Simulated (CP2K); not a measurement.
# A workflow on HNCO (isocyanic acid)

Wanted: energy and forces (r2SCAN/DZVP-MOLOPT-SCAN-GTH), then energy and gradient (r2SCAN/DZVP-MOLOPT-SCAN-GTH), then energy and gradient (r2SCAN/DZVP-MOLOPT-SCAN-GTH) of HNCO (isocyanic acid). The setting varied is the grid backend. 

The results are computed with CP2K 2026.2.

**1. The system as given**

HNCO: 4 atoms, total charge 0, spin state singlet. SMILES: `N=C=O`. The shape is that of a PBE0-D4/def2-TZVP optimisation.

Bond lengths: N1–C2 1.208 Å, C2–O3 1.161 Å, N1–H4 1.004 Å. Angles: N1–C2–O3 173.0°, C2–N1–H4 125.4°.

**2. Energy and forces at r2SCAN/DZVP-MOLOPT-SCAN-GTH (core potential, grid backend REFERENCE) (run 1)**

Input file molecule.xyz:

```xyz
4

N      0.505000    -0.390800    -0.422600
C     -0.462300     0.160800     0.046400
O     -1.461800     0.645200     0.383400
H      1.419000    -0.415200    -0.007200
```

Input file qs.inp:

```
&global
    project_name qs
    run_type ENERGY_FORCE
    print_level MEDIUM
    &grid
        backend REFERENCE
    &end
&end

&force_eval
    method Quickstep
    &dft
        basis_set_file_name BASIS_MOLOPT_UZH
        potential_file_name POTENTIAL_UZH
        charge 0
        multiplicity 1
        &qs
            method GPW
            eps_default 1.0E-10
        &end
        &mgrid
            cutoff 500
            rel_cutoff 50
            ngrids 4
        &end
        &poisson
            periodic NONE
            poisson_solver MULTIPOLE
        &end
        &scf
            scf_guess ATOMIC
            eps_scf 1.0E-06
            max_scf 80
            added_mos 10
            &diagonalization
                algorithm STANDARD
            &end
            &mixing
                method DIRECT_P_MIXING
                alpha 0.4
            &end
        &end
        &xc
            &xc_functional
                &mgga_x_r2scan
                &end
                &mgga_c_r2scan
                &end
            &end
        &end
        &print
            &moments
                periodic F
                reference COM
                max_moment 1
            &end
            &mo ON
                energies T
                occupation_numbers T
                ndigits 6
                &each
                    qs_scf 0
                &end
                add_last NUMERIC
            &end
            &hirshfeld OFF
            &end
        &end
    &end
    &subsys
        &cell
            abc [angstrom] 9.9 8.1 7.8
            periodic NONE
        &end
        &topology
            coord_file_name molecule.xyz
            coord_file_format XYZ
            &center_coordinates
            &end
        &end
        &kind N
            basis_set DZVP-MOLOPT-SCAN-GTH-q5
            potential GTH-SCAN-q5
        &end
        &kind C
            basis_set DZVP-MOLOPT-SCAN-GTH-q4
            potential GTH-SCAN-q4
        &end
        &kind O
            basis_set DZVP-MOLOPT-SCAN-GTH-q6
            potential GTH-SCAN-q6
        &end
        &kind H
            basis_set DZVP-MOLOPT-SCAN-GTH-q1
            potential GTH-SCAN-q1
        &end
    &end
    &print
        &forces ON
        &end
    &end
&end
```

The run is started by

```
$ OMP_NUM_THREADS=1 cp2k.psmp qs.inp > qs.out
```

The log of the run:

```text
CP2K| version string:                                       CP2K version 2026.2
[...]
 GLOBAL| Method name                                                        CP2K
[...]
 GLOBAL| Run type                                                   ENERGY_FORCE
[...]
 DFT| Spin restricted Kohn-Sham (RKS) calculation                            RKS
 DFT| Multiplicity                                                             1
[...]
 DFT| Charge                                                                   0
[...]
 FUNCTIONAL| MGGA_X_R2SCAN:
[...]
 FUNCTIONAL| MGGA_C_R2SCAN:
[...]
 QS| Method:                                                                 GPW
[...]
 QS| Density cutoff [a.u.]:                                                250.0
[...]
 QS| Relative density cutoff [a.u.]:                                        25.0
[...]
                             - Atoms:                                          4
[...]
                             - Spherical basis functions:                     44
[...]
 Number of electrons:                                                         16
[...]
     1 P_Mix/Diag. 0.40E+00    0.9     0.59308968       -31.9401730963 -3.19E+01
[...]
    14 DIIS/Diag.  0.27E-06    1.0     0.00000030       -32.1920331396 -2.30E-10
  *** SCF run converged in    14 steps ***
[...]
  Overlap energy of the core charge distribution:               0.00000308546058
  Self energy of the core charge distribution:                -81.89938679412676
  Core Hamiltonian energy:                                     23.76788810567868
  Hartree energy:                                              33.98853837089856
  Exchange-correlation energy:                                 -8.04907590747415
  Total energy:                                               -32.19203313956309
[...]
  Dipole moment [Debye]
    X=  0.2001678E+01 Y= -0.2136601E+00 Z=  0.6369972E+00  Total=      2.1114284
  Decoupling Energy:                                               0.0002401206
 ENERGY| Total FORCE_EVAL ( QS ) energy [hartree]            -32.192033139520731
 FORCES| Atomic forces [hartree/bohr]
 FORCES|   Atom     x               y               z               |f|
 FORCES|      1  1.19013681E-02 -9.02465034E-03 -1.01657781E-02   1.80673717E-02
 FORCES|      2  1.65466078E-02 -5.02453727E-03 -2.93248025E-04   1.72951495E-02
 FORCES|      3 -2.64629122E-02  1.50295418E-02  8.75998009E-03   3.16687559E-02
 FORCES|      4  3.99340118E-04  7.41434633E-04  1.52882413E-03   1.74542289E-03
 FORCES| Sum     2.38440387E-03  1.72178882E-03 -1.70221894E-04
 FORCES| Total atomic force                                       2.94599967E-03
[...]
```

It took 17 s on 1 thread of AMD EPYC 9R45 (Zen 5), shared host; peak memory 0.83 GiB.

**3. Energy and forces at r2SCAN/DZVP-MOLOPT-SCAN-GTH (core potential, grid backend CPU) (run 2)**

molecule.xyz is that of step 2.

Input file molecule.inp:

```
&GLOBAL
    PROJECT_NAME molecule
    RUN_TYPE ENERGY_FORCE
    PRINT_LEVEL MEDIUM
    &GRID
        BACKEND CPU
    &END GRID
&END GLOBAL

&FORCE_EVAL
    METHOD Quickstep
    &DFT
        BASIS_SET_FILE_NAME BASIS_MOLOPT_UZH
        POTENTIAL_FILE_NAME POTENTIAL_UZH
        CHARGE 0
        MULTIPLICITY 1
        ! Quickstep
        &QS
            METHOD GPW
            EPS_DEFAULT 1.0E-10
        &END QS
        ! plane-wave cutoff in Ry
        &MGRID
            CUTOFF 500
            REL_CUTOFF 50
            NGRIDS 4
        &END MGRID
        ! cluster boundary conditions
        &POISSON
            PERIODIC NONE
            POISSON_SOLVER MULTIPOLE
        &END POISSON
        &SCF
            SCF_GUESS ATOMIC
            EPS_SCF 1.0E-06
            MAX_SCF 80
            ADDED_MOS 10
            &DIAGONALIZATION
                ALGORITHM STANDARD
            &END DIAGONALIZATION
            &MIXING
                METHOD DIRECT_P_MIXING
                ALPHA 0.4
            &END MIXING
        &END SCF
        ! exchange and correlation
        &XC
            &XC_FUNCTIONAL
                &MGGA_X_R2SCAN
                &END MGGA_X_R2SCAN
                &MGGA_C_R2SCAN
                &END MGGA_C_R2SCAN
            &END XC_FUNCTIONAL
        &END XC
        &PRINT
            &MOMENTS
                PERIODIC F
                REFERENCE COM
                MAX_MOMENT 1
            &END MOMENTS
            &MO ON
                ENERGIES T
                OCCUPATION_NUMBERS T
                NDIGITS 6
                &EACH
                    QS_SCF 0
                &END EACH
                ADD_LAST NUMERIC
            &END MO
            &HIRSHFELD OFF
            &END HIRSHFELD
        &END PRINT
    &END DFT
    &SUBSYS
        &CELL
            ABC [angstrom] 9.9 8.1 7.8
            PERIODIC NONE
        &END CELL
        &TOPOLOGY
            COORD_FILE_NAME molecule.xyz
            COORD_FILE_FORMAT XYZ
            &CENTER_COORDINATES
            &END CENTER_COORDINATES
        &END TOPOLOGY
        &KIND N
            BASIS_SET DZVP-MOLOPT-SCAN-GTH-q5
            POTENTIAL GTH-SCAN-q5
        &END KIND
        &KIND C
            BASIS_SET DZVP-MOLOPT-SCAN-GTH-q4
            POTENTIAL GTH-SCAN-q4
        &END KIND
        &KIND O
            BASIS_SET DZVP-MOLOPT-SCAN-GTH-q6
            POTENTIAL GTH-SCAN-q6
        &END KIND
        &KIND H
            BASIS_SET DZVP-MOLOPT-SCAN-GTH-q1
            POTENTIAL GTH-SCAN-q1
        &END KIND
    &END SUBSYS
    ! extra output
    &PRINT
        &FORCES ON
        &END FORCES
    &END PRINT
&END FORCE_EVAL
```

The run is started by

```
$ OMP_NUM_THREADS=1 cp2k.psmp -i molecule.inp -o molecule.out
```

The log of the run:

```text
CP2K| version string:                                       CP2K version 2026.2
[...]
 GLOBAL| Method name                                                        CP2K
[...]
 GLOBAL| Run type                                                   ENERGY_FORCE
[...]
 DFT| Spin restricted Kohn-Sham (RKS) calculation                            RKS
 DFT| Multiplicity                                                             1
[...]
 DFT| Charge                                                                   0
[...]
 FUNCTIONAL| MGGA_X_R2SCAN:
[...]
 FUNCTIONAL| MGGA_C_R2SCAN:
[...]
 QS| Method:                                                                 GPW
[...]
 QS| Density cutoff [a.u.]:                                                250.0
[...]
 QS| Relative density cutoff [a.u.]:                                        25.0
[...]
                             - Atoms:                                          4
[...]
                             - Spherical basis functions:                     44
[...]
 Number of electrons:                                                         16
[...]
     1 P_Mix/Diag. 0.40E+00    0.9     0.59308968       -31.9401730963 -3.19E+01
[...]
    14 DIIS/Diag.  0.27E-06    1.0     0.00000030       -32.1920331396 -2.30E-10
  *** SCF run converged in    14 steps ***
[...]
  Overlap energy of the core charge distribution:               0.00000308546058
  Self energy of the core charge distribution:                -81.89938679412676
  Core Hamiltonian energy:                                     23.76788810567868
  Hartree energy:                                              33.98853837089856
  Exchange-correlation energy:                                 -8.04907590747415
  Total energy:                                               -32.19203313956309
[...]
  Dipole moment [Debye]
    X=  0.2001678E+01 Y= -0.2136601E+00 Z=  0.6369972E+00  Total=      2.1114284
  Decoupling Energy:                                               0.0002401206
 ENERGY| Total FORCE_EVAL ( QS ) energy [hartree]            -32.192033139520731
 FORCES| Atomic forces [hartree/bohr]
 FORCES|   Atom     x               y               z               |f|
 FORCES|      1  1.19013681E-02 -9.02465034E-03 -1.01657781E-02   1.80673717E-02
 FORCES|      2  1.65466078E-02 -5.02453727E-03 -2.93248025E-04   1.72951495E-02
 FORCES|      3 -2.64629122E-02  1.50295418E-02  8.75998009E-03   3.16687559E-02
 FORCES|      4  3.99340118E-04  7.41434633E-04  1.52882413E-03   1.74542289E-03
 FORCES| Sum     2.38440387E-03  1.72178882E-03 -1.70221894E-04
 FORCES| Total atomic force                                       2.94599967E-03
[...]
```

Wall time 17 s (1 thread of AMD EPYC 9R45 (Zen 5), shared host); peak memory 0.83 GiB.

**4. Energy and forces at r2SCAN/DZVP-MOLOPT-SCAN-GTH (core potential, grid backend DGEMM) (run 3)**

molecule.xyz is that of step 3.

Input file mol.inp:

```
&GLOBAL
  PROJECT mol
  RUN_TYPE ENERGY_FORCE
  PRINT_LEVEL MEDIUM
  &GRID
    BACKEND DGEMM
  &END
&END

&FORCE_EVAL
  METHOD QS
  &DFT
    BASIS_SET_FILE_NAME BASIS_MOLOPT_UZH
    POTENTIAL_FILE_NAME POTENTIAL_UZH
    &QS
      METHOD GPW
      EPS_DEFAULT 1.0E-10
    &END
    &MGRID
      CUTOFF 500
      REL_CUTOFF 50
      NGRIDS 4
    &END
    &POISSON
      PERIODIC NONE
      POISSON_SOLVER MULTIPOLE
    &END
    &SCF
      SCF_GUESS ATOMIC
      EPS_SCF 1.0E-06
      MAX_SCF 80
      ADDED_MOS 10
      &DIAGONALIZATION
        ALGORITHM STANDARD
      &END
      &MIXING
        METHOD DIRECT_P_MIXING
        ALPHA 0.4
      &END
    &END
    &XC
      &XC_FUNCTIONAL
        &MGGA_X_R2SCAN
        &END
        &MGGA_C_R2SCAN
        &END
      &END
    &END
    &PRINT
      &MOMENTS
        PERIODIC F
        REFERENCE COM
        MAX_MOMENT 1
      &END
      &MO ON
        ENERGIES T
        OCCUPATION_NUMBERS T
        NDIGITS 6
        &EACH
          QS_SCF 0
        &END
        ADD_LAST NUMERIC
      &END
      &HIRSHFELD OFF
      &END
    &END
  &END
  &SUBSYS
    &CELL
      ABC 9.9 8.1 7.8
      PERIODIC NONE
    &END
    &TOPOLOGY
      COORD_FILE_NAME molecule.xyz
      COORD_FILE_FORMAT XYZ
      &CENTER_COORDINATES
      &END
    &END
    &KIND N
      BASIS_SET DZVP-MOLOPT-SCAN-GTH-q5
      POTENTIAL GTH-SCAN-q5
    &END
    &KIND C
      BASIS_SET DZVP-MOLOPT-SCAN-GTH-q4
      POTENTIAL GTH-SCAN-q4
    &END
    &KIND O
      BASIS_SET DZVP-MOLOPT-SCAN-GTH-q6
      POTENTIAL GTH-SCAN-q6
    &END
    &KIND H
      BASIS_SET DZVP-MOLOPT-SCAN-GTH-q1
      POTENTIAL GTH-SCAN-q1
    &END
  &END
  &PRINT
    &FORCES ON
    &END
  &END
&END
```

The run is started by

```
$ OMP_NUM_THREADS=1 cp2k.psmp mol.inp > mol.out
```

The log of the run:

```text
CP2K| version string:                                       CP2K version 2026.2
[...]
 GLOBAL| Method name                                                        CP2K
[...]
 GLOBAL| Run type                                                   ENERGY_FORCE
[...]
 DFT| Spin restricted Kohn-Sham (RKS) calculation                            RKS
 DFT| Multiplicity                                                             1
[...]
 DFT| Charge                                                                   0
[...]
 FUNCTIONAL| MGGA_X_R2SCAN:
[...]
 FUNCTIONAL| MGGA_C_R2SCAN:
[...]
 QS| Method:                                                                 GPW
[...]
 QS| Density cutoff [a.u.]:                                                250.0
[...]
 QS| Relative density cutoff [a.u.]:                                        25.0
[...]
                             - Atoms:                                          4
[...]
                             - Spherical basis functions:                     44
[...]
 Number of electrons:                                                         16
[...]
     1 P_Mix/Diag. 0.40E+00    1.1     0.59308968       -31.9401730978 -3.19E+01
[...]
    14 DIIS/Diag.  0.27E-06    1.0     0.00000030       -32.1920331413 -2.30E-10
  *** SCF run converged in    14 steps ***
[...]
  Overlap energy of the core charge distribution:               0.00000308546058
  Self energy of the core charge distribution:                -81.89938679412676
  Core Hamiltonian energy:                                     23.76788810593088
  Hartree energy:                                              33.98853837117464
  Exchange-correlation energy:                                 -8.04907590971295
  Total energy:                                               -32.19203314127360
[...]
  Dipole moment [Debye]
    X=  0.2001678E+01 Y= -0.2136601E+00 Z=  0.6369972E+00  Total=      2.1114284
  Decoupling Energy:                                               0.0002401206
 ENERGY| Total FORCE_EVAL ( QS ) energy [hartree]            -32.192033141231391
 FORCES| Atomic forces [hartree/bohr]
 FORCES|   Atom     x               y               z               |f|
 FORCES|      1  1.19013674E-02 -9.02465301E-03 -1.01657780E-02   1.80673726E-02
 FORCES|      2  1.65466083E-02 -5.02453814E-03 -2.93248534E-04   1.72951503E-02
 FORCES|      3 -2.64629138E-02  1.50295395E-02  8.75997993E-03   3.16687561E-02
 FORCES|      4  3.99340094E-04  7.41434308E-04  1.52882417E-03   1.74542278E-03
 FORCES| Sum     2.38440194E-03  1.72178262E-03 -1.70222470E-04
 FORCES| Total atomic force                                       2.94599451E-03
[...]
```

Run time: 18 s. Hardware: 1 thread of AMD EPYC 9R45 (Zen 5), shared host; peak memory 0.82 GiB.

**5. Summary of results**

| quantity | value |
| --- | --- |
| run 1, r2SCAN/DZVP-MOLOPT-SCAN-GTH: total energy | -32.19203 Eh |
| run 1, r2SCAN/DZVP-MOLOPT-SCAN-GTH: dipole moment | 2.11 D |
| run 1, r2SCAN/DZVP-MOLOPT-SCAN-GTH: HOMO energy | -7.71 eV |
| run 1, r2SCAN/DZVP-MOLOPT-SCAN-GTH: LUMO energy | -0.48 eV |
| run 1, r2SCAN/DZVP-MOLOPT-SCAN-GTH: HOMO–LUMO gap | 7.23 eV |
| run 1, r2SCAN/DZVP-MOLOPT-SCAN-GTH: largest force on an atom | 1.628 eV/Å |

What this shows: The largest force (run 1, r2SCAN/DZVP-MOLOPT-SCAN-GTH) is 1.63 eV/Å: the shape isn't a stationary point for this species at this level. The largest force (run 3, r2SCAN/DZVP-MOLOPT-SCAN-GTH) is 1.63 eV/Å: the shape isn't a stationary point for this species at this level. The largest force (run 2, r2SCAN/DZVP-MOLOPT-SCAN-GTH) is 1.63 eV/Å: the shape isn't a stationary point for this species at this level.
